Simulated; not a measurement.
1T (CdI2-type) PdTe₂, treated with PBE-D4 (PAW).

Run with plane-wave cutoff 500 eV, scalar-relativistic PAW data made under PBE.

Computed at the level's own relaxed cell.

### Question
What does this level give for the volume per atom, equilibrium lattice constant a and lattice parameter c?

### Answer

- volume per atom: 23.98 Å³/atom
- equilibrium lattice constant a: 4.053 Å
- lattice parameter c: 5.058 Å

Spin–orbit coupling is not included.

Static lattice: no zero-point or thermal effects.
